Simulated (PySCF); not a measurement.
Work out the structure from these simulated measurements.

Formula: C5H8.

- Dipole: 0.69 D [CAM-B3LYP/aug-cc-pVTZ]
- UV, first state: lowest singlet excitation: 5.72 eV (217 nm, f = 0.786) [TDDFT CAM-B3LYP/aug-cc-pVTZ]
- Triplet: lowest triplet excitation (Tamm–Dancoff): 3.22 eV [TDA CAM-B3LYP/aug-cc-pVTZ]
- Rotational structure: rotational constants A, B, C: 28.901, 2.180, 2.052 GHz [PBE0-D3(BJ)/def2-TZVP]
- Polarisability: 70.8 au [CAM-B3LYP/aug-cc-pVTZ]
- 13C NMR: chemical shifts (computed TMS as zero) by class: 150.6 (1 C), 144.5 (1 C), 143.6 (1 C), 124.0 (1 C), 22.0 (1 C) ppm [GIAO PBE0/pcSseg-2]
- 1H NMR: chemical shifts (computed TMS as zero) by class: 6.76 (1 H), 6.51 (1 H), 6.10 (1 H), 5.37 (1 H), 5.22 (1 H), 1.89 (3 H) ppm [GIAO PBE0/pcSseg-2]

Gas-phase values; electronic properties from PySCF, density fitting. Levels stand in brackets. The structure is a single PBE0-D3(BJ)/def2-TZVP conformer in the gas phase; no vibrational or solvent corrections. Each NMR value is the plain mean over a class of atoms that symmetry, rotation or inversion makes alike.

**Question.** Propose a structure and show how it fits.

**Answer.** Numbering: `[CH2:1]=[CH:2]/[CH:3]=[CH:4]/[CH3:5]`. Its formula, C5H8, gives 2 degrees of unsaturation: 0 rings and 2 π bonds in the structure found. 5 carbons fall into 5 classes; from least to most shielded: alkene CH carbon [C2] (150.6 ppm), alkene CH carbon [C3] (144.5 ppm), alkene CH carbon [C4] (143.6 ppm), terminal =CH2 carbon [C1] (124.0 ppm), allylic carbon [C5] (22.0 ppm). Hydrogen classes from least to most shielded: 1 H on an alkene CH carbon, C2 (6.76 ppm), 1 H on an alkene CH carbon, C3 (6.51 ppm), 1 H on an alkene CH carbon, C4 (6.10 ppm), 1 H on a terminal =CH2 carbon, C1 (5.37 ppm), 1 H on a terminal =CH2 carbon, C1 (5.22 ppm), 3 H on an allylic carbon, C5 (1.89 ppm). The optimised geometry has point group Cs and is an asymmetric top. Structure: `C=C/C=C/C`. Computed isomers that give other values at the same levels: `C=C=C(C)C` (static isotropic polarisability: 67.0 au); `C1CC12CC2` (13C chemical shifts (computed TMS as zero) by class: 11.0 (1 C), 9.8 (4 C) ppm); `C=CCC=C` (rotational constant A: 20.040 GHz; this holds for the one conformer computed). The assignments are read from this structure; whether some other isomer fits the data as well wasn't checked.

The values belong to the conformer `[CH2:1]=[CH:2]/[CH:3]=[CH:4]/[CH3:5]`: C1–C2–C3–C4 180°.

Wall time of the runs with 13 atoms in the input: PBE0/pcSseg-2 NMR shielding (2 runs), 77 to 95 s each; TDDFT CAM-B3LYP/aug-cc-pVTZ (2 runs), 69 s to 2.6 min each; PBE0-D3(BJ)/def2-TZVP geometry optimisation (2 runs), 6.6 to 8.1 min each. They ran on 2 threads of Intel Xeon at 2.5 GHz or Intel Xeon at 2.7 GHz. Each time covers all that its run computed. The hosts were shared with other jobs, which can slow a run.
